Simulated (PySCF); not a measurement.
# C5H5F: a tour of settings, part 2 of 2

PySCF 2.14.0. Atoms count from 0.

## Step 4: Excited states and response: PBE0/def2-TZVPP

Job settings and geometry (Å):

```
{"job": {"kind": "uv", "xc": "PBE0", "basis": "def2-TZVPP", "nstates": 6, "ntriplets": 0, "tda": false, "scf": {"damp": 0.3}, "grid": 3}, "charge": 0, "multiplicity": 1}
C     -1.759425     0.318312     0.192535
C     -0.567474    -0.572306     0.067210
F     -0.884193    -1.912799     0.114927
C      0.685030    -0.225944    -0.076229
C      2.106621    -0.509110    -0.234585
C      1.747444     0.758716    -0.205078
H     -1.447521     1.357004     0.147831
H     -2.464255     0.118358    -0.614338
H     -2.269137     0.134718     1.138259
H      2.859215    -1.254184    -0.313918
H      1.999119     1.789906    -0.242577
```

With the program's defaults for keys left out, this is: TDDFT PBE0/def2-TZVPP, vertical, gas phase, core orbitals frozen in the response.

Log:

```text
damping 0.30 in the first 6 cycles
final grid: 133896 points
cycle   1  E = -292.9876567980  dE =  9.764e-01  |g| = 4.986e-01  |ddm| = 2.836e+00
cycle   2  E = -293.0230435196  dE = -3.539e-02  |g| = 3.149e-01  |ddm| = 1.073e+00
cycle   3  E = -293.0311779541  dE = -8.134e-03  |g| = 2.141e-01  |ddm| = 6.752e-01
cycle   4  E = -293.0341112081  dE = -2.933e-03  |g| = 1.621e-01  |ddm| = 4.454e-01
cycle   5  E = -293.0355131439  dE = -1.402e-03  |g| = 1.277e-01  |ddm| = 3.472e-01
cycle   6  E = -293.0313969274  dE =  4.116e-03  |g| = 2.056e-01  |ddm| = 3.882e-01
cycle   7  E = -293.0208262721  dE =  1.057e-02  |g| = 3.285e-01  |ddm| = 5.745e-01
cycle   8  E = -293.0378546876  dE = -1.703e-02  |g| = 1.909e-02  |ddm| = 3.217e-01
cycle   9  E = -293.0379373386  dE = -8.265e-05  |g| = 2.721e-03  |ddm| = 1.524e-02
cycle  10  E = -293.0379387043  dE = -1.366e-06  |g| = 1.405e-03  |ddm| = 3.261e-03
cycle  11  E = -293.0379391736  dE = -4.693e-07  |g| = 1.799e-04  |ddm| = 1.157e-03
cycle  12  E = -293.0379391786  dE = -5.031e-09  |g| = 9.148e-05  |ddm| = 2.604e-04
cycle  13  E = -293.0379391806  dE = -1.990e-09  |g| = 1.946e-05  |ddm| = 9.333e-05
cycle  14  E = -293.0379391807  dE = -7.913e-11  |g| = 7.082e-06  |ddm| = 2.208e-05
converged SCF energy = -293.0379391807

Static polarisability (au): isotropic 57.718, principal 37.588 54.377 81.189

Singlet excitations
state   eV       nm        f      main configurations
  1   3.8296    323.8   0.01093   H->L 0.99
  2   6.2142    199.5   0.00206   H->L+3 0.72, H->L+1 0.12, H->L+5 0.12
  3   6.2868    197.2   0.00040   H->L+1 0.86, H->L+3 0.12
  4   6.4861    191.2   0.00015   H-1->L 0.96
  5   6.7902    182.6   0.00105   H->L+4 0.94
  6   7.1170    174.2   0.00331   H->L+5 0.84, H->L+3 0.12
```

It took 43 s on 1 thread of Intel Xeon Platinum 8488C, shared host; peak memory 0.84 GiB.

Frontier orbitals and where they lie:

```tsv
orbital	eV	atoms
HOMO−3	-10.71	C5 30 %, C4 30 %, C3 22 %
HOMO−2	-9.92	F2 50 %, C1 14 %, C0 14 %
HOMO−1	-9.14	C3 34 %, C4 21 %, C5 18 %
HOMO	-5.73	C1 33 %, C3 26 %, C4 11 %
LUMO	-0.71	C5 42 %, C4 41 %, H10 6 %
LUMO+1	1.72	H6 22 %, H10 20 %, H7 14 %
LUMO+2	1.93	C3 30 %, C1 29 %, C4 10 %
```

With each of the 6 states as a Gaussian band of 0.4 eV half-width at 1/e, the curve within the window shown has maxima at 324 nm (ε 440), 197 nm (ε 110), 176 nm (ε 160) L/(mol cm). Beyond the last state computed it falls off for lack of states. The curve at chosen wavelengths:

nm, ε (L/mol/cm) and a bar:
```
      167         80 #####
      176        160 ###########
      184        119 ########
      193        109 #######
      202        100 #######
      210         52 ####
      219         13 #
      227          3 
      236          0 
      245          0 
      253          0 
      262          3 
      271         14 #
      279         43 ###
      288        109 #######
      297        212 ##############
      305        315 #####################
      314        406 ############################
      323        442 ##############################
      331        423 #############################
      340        358 ########################
      348        282 ###################
      357        198 #############
      366        129 #########
      374         84 ######
      383         49 ###
```

Leading natural transition orbitals of singlet state 1: the hole lies on C1 38 %; C3 29 %; F2 10 %; the particle on C4, C5 about 34 % each; H9, H10 about 13 % each.

Ground-state properties from the same run:

```tsv
property	computed
dipole moment (D)	2.90
polarisability (Å³)	8.55
HOMO–LUMO gap (eV)	5.02
−ε(HOMO) (eV)	5.73
```

Orbitals, density, ELF and potential are computed afterwards from the orbital file.

Frontier orbitals at PBE0/def2-TZVPP, with the share of their density that lies nearest to each atom:

```tsv
orbital	energy (eV)	lies on
HOMO	-5.73	C1 35 %; C3 23 %; C4, C5 about 11 % each
LUMO	-0.71	C4, C5 about 34 % each; H9, H10 about 13 % each
```

ELF in a plane through or near 9 of the atoms.

Values, 10 rows by 14 columns:
```
0.00 0.00 0.00 0.00 0.00 0.00 0.00 0.00 0.00 0.00 0.00 0.00 0.00 0.00
0.00 0.00 0.00 0.00 0.00 0.00 0.00 0.03 0.03 0.01 0.00 0.00 0.00 0.00
0.00 0.00 0.00 0.05 0.01 0.00 0.10 0.66 0.71 0.31 0.01 0.00 0.00 0.00
0.00 0.00 0.71 1.00 0.68 0.39 0.04 0.58 0.71 0.29 0.00 0.00 0.00 0.00
0.00 0.00 0.64 0.97 0.39 0.91 0.54 0.40 0.43 0.29 0.30 0.04 0.00 0.00
0.00 0.00 0.01 0.41 0.90 0.59 0.61 0.39 0.72 0.80 0.62 0.08 0.00 0.00
0.00 0.00 0.00 0.19 0.72 0.40 0.62 0.02 0.95 0.98 0.28 0.01 0.00 0.00
0.00 0.00 0.00 0.54 1.00 0.98 0.08 0.00 0.90 0.94 0.19 0.00 0.00 0.00
0.00 0.00 0.00 0.01 0.46 0.30 0.00 0.00 0.00 0.01 0.00 0.00 0.00 0.00
0.00 0.00 0.00 0.00 0.00 0.00 0.00 0.00 0.00 0.00 0.00 0.00 0.00 0.00
```
The map spans 11.0 Å across and 9.1 Å up, centred on the molecule. Atoms in the plane (x, y in Å): C0 (1.8, -0.3), C1 (0.5, 0.6), F2 (0.8, 1.9), C3 (-0.7, 0.2), C4 (-2.1, 0.4), C5 (-1.7, -0.8), H6 (1.5, -1.3), H9 (-2.9, 1.1), H10 (-1.9, -1.9).

On the surface of density 0.002 e/bohr³ the electrostatic potential runs from -1.24 V near F2 to 1.69 V near H10.

## Step 5: NMR shieldings: B3LYP/pcSseg-1

The job, as its differences from that of step 4:

```diff
@@ -1,2 +1,2 @@
-{"job": {"kind": "uv", "xc": "PBE0", "basis": "def2-TZVPP", "nstates": 6, "ntriplets": 0, "tda": false, "scf": {"damp": 0.3}, "grid": 3}, "charge": 0, "multiplicity": 1}
+{"job": {"kind": "nmr", "xc": "B3LYP", "basis": "pcSseg-1", "pop": false, "grid": 4, "scf": {"aux": "def2-universal-jkfit"}}, "charge": 0, "multiplicity": 1}
 C     -1.759425     0.318312     0.192535
```

Method: GIAO B3LYP/pcSseg-1 NMR shielding, non-relativistic, gas phase.

Log:

```text
final grid: 250416 points
cycle   1  E = -293.1743352079  dE =  9.451e-01  |g| = 5.174e-01  |ddm| = 3.077e+00
cycle   2  E = -293.1501107464  dE =  2.422e-02  |g| = 6.904e-01  |ddm| = 1.254e+00
cycle   3  E = -293.2270172676  dE = -7.691e-02  |g| = 8.491e-02  |ddm| = 7.286e-01
cycle   4  E = -293.2281676749  dE = -1.150e-03  |g| = 3.423e-02  |ddm| = 9.258e-02
cycle   5  E = -293.2284052933  dE = -2.376e-04  |g| = 9.610e-03  |ddm| = 3.680e-02
cycle   6  E = -293.2284229048  dE = -1.761e-05  |g| = 4.366e-03  |ddm| = 1.051e-02
cycle   7  E = -293.2284272119  dE = -4.307e-06  |g| = 1.131e-03  |ddm| = 4.259e-03
cycle   8  E = -293.2284275261  dE = -3.142e-07  |g| = 1.570e-04  |ddm| = 1.090e-03
cycle   9  E = -293.2284275304  dE = -4.239e-09  |g| = 7.837e-05  |ddm| = 1.908e-04
cycle  10  E = -293.2284275318  dE = -1.451e-09  |g| = 2.518e-05  |ddm| = 8.498e-05
cycle  11  E = -293.2284275320  dE = -1.351e-10  |g| = 8.658e-06  |ddm| = 2.960e-05
converged SCF energy = -293.2284275320

GIAO shielding tensors (ppm)
atom      isotropic    diamagn.    paramagn.     s11        s22        s33       span
  0 C      161.456     249.163     -87.708    145.749    156.842    181.776     36.027
  1 C       44.737     247.774    -203.037     -1.992     62.066     74.136     76.129
  2 F      330.139     477.124    -146.985    281.431    352.478    356.508     75.077
  3 C       84.246     249.959    -165.713     -7.868     50.546    210.060    217.928
  4 C       43.708     255.817    -212.109    -78.517     24.407    185.233    263.750
  5 C       50.944     253.378    -202.434    -75.762     45.401    183.193    258.954
  6 H       30.041      30.864      -0.823     26.004     29.194     34.925      8.921
  7 H       29.476      28.562       0.915     25.861     27.516     35.053      9.192
  8 H       29.476      28.562       0.913     25.862     27.510     35.055      9.192
  9 H       23.646      32.739      -9.093     21.128     24.852     24.959      3.832
 10 H       24.123      32.026      -7.903     21.822     25.115     25.431      3.609
```

Run time: 23 s. Hardware: 1 thread of Intel Xeon Platinum 8488C, shared host; peak memory 0.6 GiB.

Shifts follow as δ = σ(reference) − σ, with reference shieldings (ppm) from runs at the same level and on the same kind of geometry: 1H TMS 31.83, 13C TMS 181.9, 19F CFCl3 165.5. The references are single molecules in the gas phase, so shifts against H2O, NH3, PH3, H3PO4 or CFCl3 are not on the usual liquid scales and can be off by tens of ppm. Atoms listed in one row are averaged.

```tsv
atoms	environment	σ (ppm)	δ (ppm)
C4	alkene CH	43.7	138.2
C1	fully substituted alkene carbon bonded to F	44.7	137.2
C5	alkene CH	50.9	131.0
C3	fully substituted alkene carbon	84.2	97.7
C0	allylic methyl carbon	161.5	20.5
H9	hydrogen on an alkene CH	23.65	8.18
H10	hydrogen on an alkene CH	24.12	7.71
H6, H7, H8	hydrogen on an allylic methyl carbon	29.66	2.16
F2	vinylic fluorine	330.1	-164.6
```

Ring of atoms C3, C4, C5: NICS(0) -24.0, NICS(1) -6.5, NICS(1)zz -9.1 ppm (means of both faces).

## Step 6: Shielding tensors: PBE/MINI

Job settings and geometry (Å):

```
{"job": {"kind": "nmr", "xc": "PBE", "basis": "MINI", "pop": false, "scf": {"max_cycle": 60}}, "charge": 0, "multiplicity": 1}
C     -3.325313     0.601610     0.363891
C     -1.072526    -1.081658     0.127027
F     -1.671125    -3.615190     0.217212
C      1.294707    -0.427034    -0.144073
C      3.981514    -0.962218    -0.443366
C      3.302669     1.433973    -0.387597
H     -2.735815     2.564738     0.279401
H     -4.657442     0.223697    -1.161099
H     -4.288669     0.254617     2.151310
H      5.403916    -2.370408    -0.593305
H      3.778335     3.382922    -0.458471
```

With the program's defaults for keys left out, this is: GIAO PBE/MINI NMR shielding, non-relativistic, gas phase.

Log:

```text
final grid: 94504 points
cycle   1  E = -289.1185947722  dE = -4.465e-01  |g| = 4.447e-01  |ddm| = 3.811e+00
cycle   2  E = -262.0008258082  dE =  2.712e+01  |g| = 5.245e+00  |ddm| = 7.359e+00
cycle   3  E = -269.7010654815  dE = -7.700e+00  |g| = 2.153e+00  |ddm| = 3.499e+00
cycle   4  E = -287.3996433482  dE = -1.770e+01  |g| = 1.728e+00  |ddm| = 6.755e+00
cycle   5  E = -288.9763633202  dE = -1.577e+00  |g| = 8.909e-01  |ddm| = 2.135e+00
cycle   6  E = -288.2951432090  dE =  6.812e-01  |g| = 1.859e+00  |ddm| = 2.935e+00
cycle   7  E = -288.9337509289  dE = -6.386e-01  |g| = 1.176e+00  |ddm| = 2.579e+00
cycle   8  E = -279.1807972298  dE =  9.753e+00  |g| = 2.511e+00  |ddm| = 4.380e+00
cycle   9  E = -279.2457497830  dE = -6.495e-02  |g| = 2.573e+00  |ddm| = 8.848e-02
cycle  10  E = -286.3683338608  dE = -7.123e+00  |g| = 1.611e+00  |ddm| = 6.281e+00
[... 40 cycles left out ...]
cycle  51  E = -272.9618254015  dE =  5.696e+00  |g| = 3.292e+00  |ddm| = 3.481e+00
cycle  52  E = -273.9506893727  dE = -9.889e-01  |g| = 3.506e+00  |ddm| = 6.261e-01
cycle  53  E = -273.2612867104  dE =  6.894e-01  |g| = 3.362e+00  |ddm| = 4.126e-01
cycle  54  E = -273.4373755654  dE = -1.761e-01  |g| = 3.386e+00  |ddm| = 2.461e-01
cycle  55  E = -278.5716001326  dE = -5.134e+00  |g| = 2.400e+00  |ddm| = 3.570e+00
cycle  56  E = -253.0934663499  dE =  2.548e+01  |g| = 8.827e-01  |ddm| = 1.015e+01
cycle  57  E = -260.4484864942  dE = -7.355e+00  |g| = 1.113e+00  |ddm| = 1.137e+01
cycle  58  E = -262.0413216812  dE = -1.593e+00  |g| = 1.643e+00  |ddm| = 2.239e+00
cycle  59  E = -261.9149382536  dE =  1.264e-01  |g| = 1.682e+00  |ddm| = 6.212e-01
cycle  60  E = -263.0378576571  dE = -1.123e+00  |g| = 1.698e+00  |ddm| = 1.400e+00
SCF not converged, last energy = -263.0378576571
```

It took 8.3 s on 1 thread of Intel Xeon Platinum 8488C, shared host; peak memory 0.28 GiB.

**What went wrong.** All coordinates were scaled by 1.89, as when Å and bohr are mixed up; on that geometry the gradient is still 1.7e+00 after 60 cycles. Cure: restore the coordinates. Numbers printed on the way are no properties of the molecule.

## Step 7: Results

This closing draws on all 2 parts.

| quantity | value |
| --- | --- |
| largest coupling of the table (HSE06/pcJ-1) | 1J(C,F) C1–F2, -273.2 Hz |
| lowest singlet (PBE0/def2-TZVPP) | 3.83 eV (324 nm), f = 0.011 |
| potential on the surface of density 0.002 e/bohr³, 1st and 99th percentile | -1.24 V and 1.69 V |
| 13C shifts against TMS (B3LYP/pcSseg-1) | 138.2, 137.2, 131.0, 97.7, 20.5 ppm |
| 1H shifts against TMS (B3LYP/pcSseg-1, means over atoms taken as alike) | 8.18, 7.71, 2.16 ppm |
| 19F shifts against CFCl3 (B3LYP/pcSseg-1) | -164.6 ppm |
| property runs in this session | 5, of which 2 failed and 0 gave unsound results |

In words: Single values in the summary come from the first sound run of each kind (HSE06/pcJ-1; PBE0/def2-TZVPP; B3LYP/pcSseg-1), which need not be the best level. In the run at HSE06/pcJ-1, the largest coupling of the table is C1–F2, -273.2 Hz, of which the Fermi-contact term gives -303.0 Hz. The lowest singlet, at 3.83 eV, is HOMO→LUMO 0.99 and is weak. At PBE0/def2-TZVPP, counted by nearest atom on the grid, the HOMO lies on C1 35 %; C3 23 %, the LUMO on C4, C5 about 34 % each; H9, H10 about 13 % each.
